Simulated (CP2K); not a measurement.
# BLYP-D3(BJ)/DZVP-MOLOPT-SR-GTH (core potential) run of BH2F (SMILES BF)

Aim: the energy change on altering one bond length of BH2F at BLYP-D3(BJ)/DZVP-MOLOPT-SR-GTH (core potential), from 2 runs. 

Program for the calculation: CP2K 2026.2.

1 further run of the same task is left out (set aside as unsound or not needed).

**1. Starting point**

BH2F: 4 atoms, total charge 0, spin state singlet. As SMILES, `BF`. The coordinates come from a PBE0-D4/def2-TZVP relaxation.

Bond lengths: B1–F2 1.317 Å, B1–H3 1.197 Å, B1–H4 1.198 Å. Angles: F2–B1–H3 117.8°, F2–B1–H4 117.8°, H3–B1–H4 124.4°.

**2. The energy at BLYP-D3(BJ)/DZVP-MOLOPT-SR-GTH (core potential)**

run.inp reads:

```
&GLOBAL
  PROJECT_NAME run
  RUN_TYPE ENERGY
  PRINT_LEVEL MEDIUM
&END GLOBAL
&FORCE_EVAL
  METHOD QUICKSTEP
  &DFT
    BASIS_SET_FILE_NAME BASIS_MOLOPT
    POTENTIAL_FILE_NAME GTH_POTENTIALS
    &QS
      METHOD GPW
      EPS_DEFAULT 1.0E-10
    &END QS
    &MGRID
      CUTOFF 400
      REL_CUTOFF 50
      NGRIDS 4
    &END MGRID
    &POISSON
      PERIODIC NONE
      POISSON_SOLVER MULTIPOLE
    &END POISSON
    &SCF
      SCF_GUESS ATOMIC
      EPS_SCF 1.0E-06
      MAX_SCF 100
      ADDED_MOS 10
      &DIAGONALIZATION
        ALGORITHM STANDARD
      &END DIAGONALIZATION
      &MIXING
        METHOD BROYDEN_MIXING
        ALPHA 0.3
        NBUFFER 8
      &END MIXING
    &END SCF
    &XC
      &XC_FUNCTIONAL BLYP
      &END XC_FUNCTIONAL
      &VDW_POTENTIAL
        POTENTIAL_TYPE PAIR_POTENTIAL
        &PAIR_POTENTIAL
          TYPE DFTD3(BJ)
          PARAMETER_FILE_NAME dftd3.dat
          REFERENCE_FUNCTIONAL BLYP
          R_CUTOFF 15
        &END PAIR_POTENTIAL
      &END VDW_POTENTIAL
    &END XC
    &PRINT
      &MOMENTS
        PERIODIC F
        REFERENCE COM
        MAX_MOMENT 1
      &END MOMENTS
      &MO ON
        ENERGIES T
        OCCUPATION_NUMBERS T
        NDIGITS 6
        &EACH
          QS_SCF 0
        &END EACH
        ADD_LAST NUMERIC
      &END MO
      &HIRSHFELD OFF
      &END HIRSHFELD
    &END PRINT
  &END DFT
  &SUBSYS
    &CELL
      ABC 9.1 8.5 8.5
      PERIODIC NONE
    &END CELL
    &COORD
      B     -0.027300    -0.004000    -0.030800
      F      1.061200    -0.296700     0.649900
      H     -1.012500    -0.649100     0.186200
      H      0.034200     0.889600    -0.825600
    &END COORD
    &TOPOLOGY
      &CENTER_COORDINATES
      &END CENTER_COORDINATES
    &END TOPOLOGY
    &KIND B
      BASIS_SET DZVP-MOLOPT-SR-GTH-q3
      POTENTIAL GTH-BLYP-q3
    &END KIND
    &KIND F
      BASIS_SET DZVP-MOLOPT-SR-GTH-q7
      POTENTIAL GTH-BLYP-q7
    &END KIND
    &KIND H
      BASIS_SET DZVP-MOLOPT-SR-GTH-q1
      POTENTIAL GTH-BLYP-q1
    &END KIND
  &END SUBSYS
&END FORCE_EVAL
```

Run with:

```console
$ OMP_NUM_THREADS=1 cp2k.psmp run.inp > run.out
```

What it wrote (excerpt; [...] marks lines left out):

```text
CP2K| version string:                                       CP2K version 2026.2
[...]
 GLOBAL| Method name                                                        CP2K
[...]
 GLOBAL| Run type                                                         ENERGY
[...]
 DFT| Spin restricted Kohn-Sham (RKS) calculation                            RKS
 DFT| Multiplicity                                                             1
[...]
 DFT| Charge                                                                   0
[...]
 FUNCTIONAL| BECKE88:
 FUNCTIONAL| LYP:
[...]
 QS| Method:                                                                 GPW
[...]
 QS| Density cutoff [a.u.]:                                                200.0
[...]
 QS| Relative density cutoff [a.u.]:                                        25.0
[...]
                             - Atoms:                                          4
[...]
                             - Spherical basis functions:                     36
[...]
 Number of electrons:                                                         12
[...]
     1 NoMix/Diag. 0.30E+00    0.5     1.30949911       -27.8945384548 -2.79E+01
[...]
    19 Broy./Diag. 0.30E+00    0.7     0.00000063       -28.2645466838 -4.22E-06
  *** SCF run converged in    19 steps ***
[...]
  Overlap energy of the core charge distribution:               0.00000504878067
  Self energy of the core charge distribution:                -73.44787997619352
  Core Hamiltonian energy:                                     21.20002530047120
  Hartree energy:                                              30.40329425889719
  Exchange-correlation energy:                                 -6.41805156067804
  Dispersion energy:                                           -0.00193975509656
  Total energy:                                               -28.26454668381907
[...]
                     Mulliken Population Analysis
 #  Atom  Element  Kind  Atomic population                           Net charge
       1     B        1          2.937208                              0.062792
       2     F        2          7.183077                             -0.183077
       3     H        3          0.939893                              0.060107
       4     H        3          0.939822                              0.060178
 # Total charge                             12.000000                  0.000000
[...]
  Dipole moment [Debye]
    X= -0.6184524E+00 Y=  0.1647692E+00 Z= -0.3863650E+00  Total=      0.7476030
 ENERGY| Total FORCE_EVAL ( QS ) energy [hartree]            -28.264546683819066
[...]
```

It took 14 s on 1 thread of Arm Neoverse V2, shared host; peak memory 1.1 GiB.

**3. The distorted shape at the same level**

run.inp reads:

```
&FORCE_EVAL
 METHOD Quickstep
 &DFT
  BASIS_SET_FILE_NAME BASIS_MOLOPT
  POTENTIAL_FILE_NAME GTH_POTENTIALS
  CHARGE 0
  MULTIPLICITY 1
  &QS
   METHOD GPW
   EPS_DEFAULT 1.0E-10
  &END QS
  &MGRID
   CUTOFF 400
   REL_CUTOFF 50
   NGRIDS 4
  &END MGRID
  &POISSON
   PERIODIC NONE
   POISSON_SOLVER MULTIPOLE
  &END POISSON
  &SCF
   SCF_GUESS ATOMIC
   EPS_SCF 1.0E-06
   MAX_SCF 100
   ADDED_MOS 5
   &DIAGONALIZATION
    ALGORITHM STANDARD
   &END DIAGONALIZATION
   &MIXING
    METHOD BROYDEN_MIXING
    ALPHA 0.3
    NBUFFER 8
   &END MIXING
  &END SCF
  &XC
   &XC_FUNCTIONAL BLYP
   &END XC_FUNCTIONAL
   &VDW_POTENTIAL
    POTENTIAL_TYPE PAIR_POTENTIAL
    &PAIR_POTENTIAL
     TYPE DFTD3(BJ)
     PARAMETER_FILE_NAME dftd3.dat
     REFERENCE_FUNCTIONAL BLYP
     R_CUTOFF 15
    &END PAIR_POTENTIAL
   &END VDW_POTENTIAL
  &END XC
  &PRINT
   &MOMENTS
    PERIODIC F
    REFERENCE COM
    MAX_MOMENT 1
   &END MOMENTS
   &MO ON
    ENERGIES T
    OCCUPATION_NUMBERS T
    NDIGITS 6
    &EACH
     QS_SCF 0
    &END EACH
    ADD_LAST NUMERIC
   &END MO
   &HIRSHFELD OFF
   &END HIRSHFELD
  &END PRINT
 &END DFT
 &SUBSYS
  &CELL
   ABC [angstrom] 9.2 8.6 8.5
   PERIODIC NONE
  &END CELL
  &COORD
   UNIT bohr
   B      0.2277422     0.1753458    -0.1197293
   F      2.2847091    -0.3777770     1.1666073
   H     -1.9133477    -1.2266212     0.3518670
   H      0.3439604     1.8640051    -1.6216836
  &END COORD
  &TOPOLOGY
   &CENTER_COORDINATES
   &END CENTER_COORDINATES
  &END TOPOLOGY
  &KIND B
   BASIS_SET DZVP-MOLOPT-SR-GTH-q3
   POTENTIAL GTH-BLYP-q3
  &END KIND
  &KIND F
   BASIS_SET DZVP-MOLOPT-SR-GTH-q7
   POTENTIAL GTH-BLYP-q7
  &END KIND
  &KIND H
   BASIS_SET DZVP-MOLOPT-SR-GTH-q1
   POTENTIAL GTH-BLYP-q1
  &END KIND
 &END SUBSYS
&END FORCE_EVAL

&GLOBAL
 PROJECT run
 RUN_TYPE ENERGY
 PRINT_LEVEL MEDIUM
&END GLOBAL
```

Run with:

```console
$ OMP_NUM_THREADS=1 cp2k.psmp run.inp > run.out
```

What it wrote (excerpt; [...] marks lines left out):

```text
CP2K| version string:                                       CP2K version 2026.2
[...]
 GLOBAL| Method name                                                        CP2K
[...]
 GLOBAL| Run type                                                         ENERGY
[...]
 DFT| Spin restricted Kohn-Sham (RKS) calculation                            RKS
 DFT| Multiplicity                                                             1
[...]
 DFT| Charge                                                                   0
[...]
 FUNCTIONAL| BECKE88:
 FUNCTIONAL| LYP:
[...]
 QS| Method:                                                                 GPW
[...]
 QS| Density cutoff [a.u.]:                                                200.0
[...]
 QS| Relative density cutoff [a.u.]:                                        25.0
[...]
                             - Atoms:                                          4
[...]
                             - Spherical basis functions:                     36
[...]
 Number of electrons:                                                         12
[...]
     1 NoMix/Diag. 0.30E+00    0.5     1.20367539       -27.8783746523 -2.79E+01
[...]
    18 Broy./Diag. 0.30E+00    0.7     0.00000099       -28.2536655816  4.20E-06
  *** SCF run converged in    18 steps ***
[...]
  Overlap energy of the core charge distribution:               0.00000323636739
  Self energy of the core charge distribution:                -73.44787997619352
  Core Hamiltonian energy:                                     21.08373646292358
  Hartree energy:                                              30.48670030998615
  Exchange-correlation energy:                                 -6.37421378591823
  Dispersion energy:                                           -0.00201182875840
  Total energy:                                               -28.25366558159303
[...]
                     Mulliken Population Analysis
 #  Atom  Element  Kind  Atomic population                           Net charge
       1     B        1          2.994977                              0.005023
       2     F        2          7.170750                             -0.170750
       3     H        3          0.901467                              0.098533
       4     H        3          0.932806                              0.067194
 # Total charge                             12.000000                 -0.000000
[...]
 ENERGY| Total FORCE_EVAL ( QS ) energy [hartree]            -28.253665581593033
[...]
```

Wall time 13 s (1 thread of Arm Neoverse V2, shared host); peak memory 1.1 GiB.

**4. Summary of results**

Level: BLYP-D3(BJ)/DZVP-MOLOPT-SR-GTH (core potential).

| quantity | value |
| --- | --- |
| first shape: total energy | -28.26455 Eh |
| first shape: dipole moment | 0.75 D |
| first shape: HOMO energy | -7.66 eV |
| first shape: LUMO energy | -1.92 eV |
| first shape: HOMO–LUMO gap | 5.74 eV |
| first shape: dispersion energy | -5.09 kJ/mol |
| distorted shape: total energy | -28.25367 Eh |
| distorted shape: dipole moment | 0.67 D |
| distorted shape: HOMO energy | -7.46 eV |
| distorted shape: LUMO energy | -1.97 eV |
| distorted shape: HOMO–LUMO gap | 5.50 eV |
| distorted shape: dispersion energy | -5.28 kJ/mol |
| energy change with the B1–H3 bond stretched from 1.197 to 1.377 Å | 0.296 eV |

**Reading.** With the B1–H3 bond stretched from 1.197 to 1.377 Å the energy rises by 0.30 eV (28.6 kJ/mol). The first shape isn't relaxed at this level, so the change isn't measured from a minimum.
